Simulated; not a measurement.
Program: an electronic-structure code.

Input file:

```yaml
crystal:
  periodic: [false, false, false]
  atoms:
    - { symbol: B, position_ang: [-0.6391, 0.019, -0.6167] }
    - { symbol: C, position_ang: [0.4329, 0.5795, 0.7913] }
    - { symbol: "N", position_ang: [-0.1773, -1.2035, -0.9254] }
    - { symbol: H, position_ang: [0.4888, -0.6311, 0.0892] }
    - { symbol: H, position_ang: [-1.4791, 0.7558, -0.9709] }
    - { symbol: H, position_ang: [1.4387, 0.2362, 1.0565] }
    - { symbol: H, position_ang: [0.5516, 1.6192, 0.5045] }
    - { symbol: H, position_ang: [-0.1857, 0.5206, 1.6802] }
    - { symbol: H, position_ang: [-0.4308, -1.8958, -1.6088] }
basis:
  gaussian: { orbitals: def2-SVP }
hamiltonian:
  xc: r2scan
  dispersion: d4
neb:
  order_check: false
  images: 9
  f_tol: 0.03
  max_iterations: 8
  final_atoms:
    - { symbol: B, position_ang: [-0.6391, 0.019, -0.6167] }
    - { symbol: C, position_ang: [0.4329, 0.5795, 0.7913] }
    - { symbol: "N", position_ang: [-0.1773, -1.2035, -0.9254] }
    - { symbol: H, position_ang: [0.4888, -0.6311, 0.0892] }
    - { symbol: H, position_ang: [-1.4791, 0.7558, -0.9709] }
    - { symbol: H, position_ang: [1.4387, 0.2362, 1.0565] }
    - { symbol: H, position_ang: [0.5516, 1.6192, 0.5045] }
    - { symbol: H, position_ang: [-0.1857, 0.5206, 1.6802] }
    - { symbol: H, position_ang: [-0.4308, -1.8958, -1.6088] }
  initial_path: idpp
  optimiser: cg
```

Run as:

```bash
$ dft run input.yaml --threads 2 --pin off --max-ram 3072MiB --backend cpu --events-out ev --progress --plain --runs-dir out
```

What happens when this is run?

The program refused the input.

```
Error: YAML parse error: error: line 34 column 14: unknown variant `cg`, expected one of quadratic_models, fire, lbfgs
  --> <input>:34:14
   |
32 |     - { symbol: H, position_ang: [-0.4308, -1.8958, -1.6088] }
33 |   initial_path: idpp
34 |   optimiser: cg
   |              ^ unknown variant `cg`, expected one of quadratic_models, fire, lbfgs
```

Cost: the r2SCAN-D4/def2-SVP path search behind this (9 atoms in its input) lasted 0.02 s of wall time on 2 threads of Intel Xeon 6975P-C (Granite Rapids). The host was shared, so the time is rough. The program was a development build.
